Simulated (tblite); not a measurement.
tert-butylamine, C4H11N.
Bonds: C1–C2, C2–C3, C2–C4, C2–N5. Hydrogens: H6, H7, H8 on C1; H9, H10, H11 on C3; H12, H13, H14 on C4; H15, H16 on N5.

Computed with GFN2-xTB (tblite), gas phase: Langevin dynamics at 300 K from the optimised GFN2-xTB geometry, time step 0.5 fs, friction 0.01 fs⁻¹, 2000 steps. The instantaneous temperature is 2·E(kin)/(3Nk) with all 3N coordinates.

| t (fs) | T (K) | E(pot) above start (eV) | C1–C2 (Å) | C2–C3 (Å) | C2–C4 (Å) | C2–N5 (Å) | C1–H6 (Å) |
| --- | --- | --- | --- | --- | --- | --- | --- |
| 0 | 244 | 0.000 | 1.538 | 1.530 | 1.530 | 1.460 | 1.089 |
| 25 | 150 | 0.351 | 1.513 | 1.514 | 1.531 | 1.454 | 1.091 |
| 50 | 178 | 0.443 | 1.554 | 1.539 | 1.560 | 1.484 | 1.114 |
| 75 | 189 | 0.426 | 1.517 | 1.500 | 1.502 | 1.503 | 1.080 |
| 100 | 201 | 0.438 | 1.544 | 1.531 | 1.553 | 1.470 | 1.123 |
| 125 | 270 | 0.304 | 1.528 | 1.512 | 1.582 | 1.456 | 1.114 |
| 150 | 274 | 0.481 | 1.562 | 1.528 | 1.531 | 1.456 | 1.082 |
| 175 | 253 | 0.518 | 1.586 | 1.531 | 1.536 | 1.466 | 1.088 |
| 200 | 236 | 0.503 | 1.567 | 1.517 | 1.585 | 1.419 | 1.087 |
| 225 | 307 | 0.458 | 1.538 | 1.516 | 1.521 | 1.465 | 1.073 |
| 250 | 296 | 0.471 | 1.526 | 1.595 | 1.481 | 1.470 | 1.104 |
| 275 | 280 | 0.471 | 1.551 | 1.570 | 1.560 | 1.419 | 1.118 |
| 300 | 260 | 0.514 | 1.564 | 1.496 | 1.551 | 1.500 | 1.094 |
| 325 | 303 | 0.465 | 1.549 | 1.510 | 1.471 | 1.496 | 1.059 |
| 350 | 291 | 0.527 | 1.587 | 1.602 | 1.519 | 1.443 | 1.108 |
| 375 | 300 | 0.632 | 1.561 | 1.549 | 1.493 | 1.434 | 1.091 |
| 400 | 315 | 0.509 | 1.590 | 1.549 | 1.499 | 1.523 | 1.065 |
| 425 | 286 | 0.527 | 1.531 | 1.528 | 1.527 | 1.473 | 1.101 |
| 450 | 206 | 0.586 | 1.564 | 1.555 | 1.546 | 1.433 | 1.113 |
| 475 | 352 | 0.331 | 1.545 | 1.554 | 1.520 | 1.450 | 1.094 |
| 500 | 261 | 0.643 | 1.538 | 1.534 | 1.522 | 1.467 | 1.065 |
| 525 | 343 | 0.349 | 1.537 | 1.546 | 1.551 | 1.446 | 1.094 |
| 550 | 200 | 0.766 | 1.628 | 1.504 | 1.511 | 1.481 | 1.111 |
| 575 | 294 | 0.700 | 1.569 | 1.502 | 1.478 | 1.498 | 1.074 |
| 600 | 272 | 0.764 | 1.549 | 1.537 | 1.484 | 1.501 | 1.064 |
| 625 | 280 | 0.513 | 1.561 | 1.528 | 1.502 | 1.490 | 1.103 |
| 650 | 330 | 0.503 | 1.528 | 1.511 | 1.488 | 1.488 | 1.115 |
| 675 | 302 | 0.543 | 1.545 | 1.546 | 1.526 | 1.507 | 1.163 |
| 700 | 284 | 0.654 | 1.481 | 1.535 | 1.541 | 1.501 | 1.071 |
| 725 | 433 | 0.459 | 1.539 | 1.542 | 1.572 | 1.463 | 1.062 |
| 750 | 230 | 0.764 | 1.527 | 1.543 | 1.555 | 1.413 | 1.133 |
| 775 | 293 | 0.595 | 1.531 | 1.552 | 1.576 | 1.393 | 1.163 |
| 800 | 273 | 0.611 | 1.510 | 1.578 | 1.539 | 1.465 | 1.098 |
| 825 | 352 | 0.562 | 1.494 | 1.583 | 1.582 | 1.460 | 1.061 |
| 850 | 237 | 0.610 | 1.547 | 1.495 | 1.588 | 1.412 | 1.122 |
| 875 | 341 | 0.478 | 1.558 | 1.552 | 1.555 | 1.428 | 1.087 |
| 900 | 349 | 0.568 | 1.531 | 1.600 | 1.507 | 1.447 | 1.081 |
| 925 | 350 | 0.576 | 1.547 | 1.535 | 1.550 | 1.470 | 1.081 |
| 950 | 297 | 0.816 | 1.514 | 1.548 | 1.620 | 1.442 | 1.118 |
| 975 | 465 | 0.430 | 1.533 | 1.553 | 1.571 | 1.454 | 1.106 |
| 1000 | 352 | 0.482 | 1.582 | 1.576 | 1.477 | 1.459 | 1.081 |

**Question.** From 500 fs on, how do temperature and potential energy compare with equipartition?

**Answer.** The mean temperature of these 21 frames is 311 K against the target 300 K, and the mean potential energy 0.59 eV against 42 × kT/2 = 0.54 eV for 42 classical harmonic modes. For 16 atoms in a canonical ensemble the temperature itself scatters by T·√(2/(3N)) = 61 K; here its standard deviation is 62 K. The whole run lasts only 10 friction times of 100 fs, so these averages carry a wide statistical error.

**Question.** What are the kinetic and total energies of the listed frame with the highest potential energy?

**Answer.** The one at 950 fs, 0.816 eV above the start. Its kinetic energy is 3NkT/2 = 0.614 eV at 297 K, so the sum is 1.43 eV; over the listed frames the sum runs from 0.50 to 1.43 eV, since the thermostat adds and removes energy.

**Question.** How much do the listed bonds fluctuate from 500 fs on?

**Answer.** 
```tsv
bond	at the start (Å)	mean (Å)	standard deviation (Å)
C1–C2	1.538	1.540	0.030
C2–C3	1.530	1.543	0.026
C2–C4	1.530	1.538	0.039
C2–N5	1.460	1.461	0.031
C1–H6	1.089	1.098	0.030
```

The motion is classical and holds no zero-point motion.

What follows is the cost of the whole dynamics run. Time: 7.6 s of wall time; peak memory 0.18 GiB. Hardware: Arm Neoverse V1, one thread, no GPU (shared host).
